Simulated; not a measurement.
# Smallest direct gap on the k points sampled of MgGeN2 (Pna2₁, No. 33) at several levels of theory

No measured value is used here.

| level (code) | value (eV) |
|---|---|
| LDA | 2.82 |
| PBE+SOC | 2.84 |
| PBEsol+SOC | 2.77 |
| r²SCAN+SOC | 3.34 |
| HSE06+SOC | 4.13 |
| PBE0 | 4.83 |

Computed values are for a static lattice. Spin–orbit coupling is included only where a level's name says +SOC; with heavier elements it mostly lowers gaps and can invert bands.  Values are at a fixed cell, not relaxed at this level and not confirmed as the measured one. Cutoffs and k meshes differ between the levels. The program's density-functional and Hartree–Fock values are scalar-relativistic unless marked +SOC, with PAW data made under PBE.

The program is a code for electronic structure.
